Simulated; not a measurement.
Species: O2, charge 1, doublet. O2+ (parent SMILES O=O, doublet).
B3LYP-D3(BJ)/def2-TZVP minimum from the program:
```
O
O 1 1.1056
```
Charge +1, spin multiplicity 2.

Total energies in cc-pVQZ, 11 correlated electrons, 2 frozen orbitals. Open shells are spin-unrestricted; no spin-orbit coupling. Correlated methods leave the cores frozen. No relativity. The UHF reference of O2+ (parent SMILES O=O, doublet) is spin-contaminated (<S^2> up to 0.34 over the pure value in the sets run). The determinant of O2+ (parent SMILES O=O, doublet) is a minimum of the SCF energy; a nearly spin-pure determinant also exists, but is a saddle point higher in SCF energy. The differences below belong to the contaminated reference.

| method | program | energy (Eh) | minus CCSDT(Q) (mEh) |
|---|---|---|---|
| HF | unnamed code | -149.24857 | 486.79 |
| MP2 | unnamed code | -149.67766 | 57.70 |
| CCSD | unnamed code | -149.71012 | 25.23 |
| CCSD(T) | unnamed code | -149.73192 | 3.43 |
| CCSDT(Q) | unnamed code | -149.73536 | 0.00 |

Rough core times of the program's runs on a shared machine: CCSD(T) under 20 s, CCSDT(Q) 20 min.
